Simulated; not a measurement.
Basis-set extrapolation for `C=C=C=O` (PBE0-D4/def2-TZVP geometry, frozen core). Multiplicity 1, RHF reference.

```
                      def2-TZVPP   def2-QZVPP
                 HF  -189.613933  -189.621939
    MP2 correlation    -0.684088    -0.731275
CCSD(T) correlation    -0.730352      not run
```

Energies in hartree. Use E(X) = E(∞) + A·exp(−7.88·√X) for Hartree–Fock and E(X) = E(∞) + B·X^(−2.97) for correlation, with X = 3 and 4, and add CCSD(T) minus MP2 of the smaller set to the MP2 limit.

**Question.** What is the CCSD(T) energy at the basis-set limit?

**Answer.** HF limit: -189.621939 + (-0.008006) × 0.13774 = -189.62304. MP2 limit: -0.731275 + (-0.047187) × 0.74074 = -0.76623. Higher-order term: -0.730352 − (-0.684088) = -0.04626. Total: -190.43553 hartree, 57.3 kcal/mol below CCSD(T)/def2-TZVPP.

Wall times of runs on this molecule (6 atoms): PBE0-D4/def2-TZVPP single point, 1.2 s; PBE0-D4/def2-TZVP vibrational analysis, 38 s. They ran on 2 threads of AMD EPYC 7R32. The hosts were shared, and the program was a development build.
